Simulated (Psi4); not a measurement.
**NO+ (nitrosonium) at CAM-B3LYP/aug-cc-pVTZ**

Aim: the energy change on altering one bond length of NO+ (nitrosonium) at CAM-B3LYP/aug-cc-pVTZ, from 2 runs. 

Program for the calculation: Psi4 1.11.

### Step 1. The structure to begin with

NO+: 2 atoms, total charge +1, spin state singlet. SMILES: `N#[O+]`. Geometry: the measured bond length.

Bond lengths: N1–O2 1.063 Å.

### Step 2. The energy at CAM-B3LYP/aug-cc-pVTZ

The input, job.inp:

```
memory 1600 mb

molecule mol {
  1 1
  N      0.000000     0.000000     0.000000
  O      0.000000     0.000000     1.063220
  symmetry c1
}

set {
  puream               true
  e_convergence        1e-09
  d_convergence        1e-08
  scf_type             pk
  dft_radial_points    99
  dft_spherical_points 590
}

e, wfn = energy("cam-b3lyp/aug-cc-pVTZ", return_wfn=True)
```

Launch:

```sh
psi4 -n 1 job.inp job.out
```

job.out:

```text
[...]
  Running in c1 symmetry.
[...]
  Nuclear repulsion =   27.871864522413048
[...]
  Multiplicity = 1
[...]
  Nalpha       = 7
  Nbeta        = 7
[...]
    Number of basis functions: 92
[...]
   @RKS iter   1:  -129.52466272106446    6.24989e-02   1.96646e-03 DIIS/ADIIS
[...]
   @RKS iter   8:  -129.54277164943400   -2.64038e-11   8.66389e-09 DIIS
[...]
    Orbital Energies [Eh]
    ---------------------
    Doubly Occupied:
       1A    -19.841472     2A    -15.035416     3A     -1.859893
       4A     -1.169497     5A     -1.056082     6A     -1.056082
       7A     -0.991155
[...]
  @RKS Final Energy:  -129.54277164943400
   => Energetics <=
    Nuclear Repulsion Energy =             27.8718645224130483
    One-Electron Energy =                -225.1737765096797261
    Two-Electron Energy =                  78.8513755097921489
    DFT Exchange-Correlation Energy =     -11.0922351719594516
    Empirical Dispersion Energy =           0.0000000000000000
    VV10 Nonlocal Energy =                  0.0000000000000000
    Total Energy =                       -129.5427716494340018
[...]
 Multipole Moments:
 ------------------------------------------------------------------------------------
     Multipole            Electronic (a.u.)      Nuclear  (a.u.)        Total (a.u.)
 ------------------------------------------------------------------------------------
 L = 1.  Multiply by 2.5417464519 to convert [e a0] to [Debye]
 Dipole X            :          0.0000000            0.0000000            0.0000000
 Dipole Y            :          0.0000000            0.0000000            0.0000000
 Dipole Z            :         -0.1628956            0.0040314           -0.1588643
 Magnitude           :                                                    0.1588643
[...]
```

It took 4.8 s on 1 thread of Intel Xeon 6975P-C (Granite Rapids), shared host; peak memory 0.72 GiB.

### Step 3. The distorted shape at the same level

The input, job.in:

```
memory 1600 MB

molecule geom {
  1 1
  N      0.00000000     0.00000000    -0.30137352
  O      0.00000000     0.00000000     2.00919461
  units au
  symmetry c1
}

set puream true
set e_convergence 1e-09
set d_convergence 1e-08
set scf_type pk
set dft_radial_points 99
set dft_spherical_points 590

energy_value, wavefunction = energy("cam-b3lyp/aug-cc-pVTZ", return_wfn=True)
oeprop(wavefunction, "MAYER_INDICES", "DIPOLE", "LOWDIN_CHARGES", title="CAM-B3LYP")
```

Launch:

```sh
psi4 -i job.in -o job.out -n 1
```

job.out:

```text
[...]
  Running in c1 symmetry.
[...]
  Nuclear repulsion =   24.236463436375711
[...]
  Multiplicity = 1
[...]
  Nalpha       = 7
  Nbeta        = 7
[...]
    Number of basis functions: 92
[...]
   @RKS iter   1:  -129.44363919086564   -2.18532e-01   2.97534e-03 DIIS/ADIIS
[...]
   @RKS iter   9:  -129.48106614158692   -1.64846e-12   1.52601e-09 DIIS
[...]
    Orbital Energies [Eh]
    ---------------------
    Doubly Occupied:
       1A    -19.840617     2A    -15.072018     3A     -1.723020
       4A     -1.191402     5A     -0.978700     6A     -0.978700
       7A     -0.975391
[...]
  @RKS Final Energy:  -129.48106614158692
   => Energetics <=
    Nuclear Repulsion Energy =             24.2364634363757112
    One-Electron Energy =                -218.3725358806375141
    Two-Electron Energy =                  75.6075321728221184
    DFT Exchange-Correlation Energy =     -10.9525258701472339
    Empirical Dispersion Energy =           0.0000000000000000
    VV10 Nonlocal Energy =                  0.0000000000000000
    Total Energy =                       -129.4810661415869220
[...]
 Multipole Moments:
 ------------------------------------------------------------------------------------
     Multipole            Electronic (a.u.)      Nuclear  (a.u.)        Total (a.u.)
 ------------------------------------------------------------------------------------
 L = 1.  Multiply by 2.5417464519 to convert [e a0] to [Debye]
 Dipole X            :         -0.0000000            0.0000000           -0.0000000
 Dipole Y            :         -0.0000000            0.0000000           -0.0000000
 Dipole Z            :         -0.3067718            0.0046361           -0.3021357
 Magnitude           :                                                    0.3021357
[...]
```

It took 5.4 s on 1 thread of Intel Xeon 6975P-C (Granite Rapids), shared host; peak memory 0.73 GiB.

### Step 4. Summary of results

At CAM-B3LYP/aug-cc-pVTZ:

| quantity | value |
| --- | --- |
| first shape: total energy | -129.54277 Eh |
| first shape: HOMO energy | -26.97 eV |
| first shape: LUMO energy | -11.71 eV |
| first shape: HOMO–LUMO gap | 15.26 eV |
| distorted shape: total energy | -129.48107 Eh |
| distorted shape: HOMO energy | -26.54 eV |
| distorted shape: LUMO energy | -13.41 eV |
| distorted shape: HOMO–LUMO gap | 13.13 eV |
| energy change with the N1–O2 bond stretched from 1.063 to 1.223 Å | 1.679 eV |

**Reading.** With the N1–O2 bond stretched from 1.063 to 1.223 Å the energy rises by 1.68 eV (39 kcal/mol). The first shape isn't relaxed at this level, so the change isn't measured from a minimum.
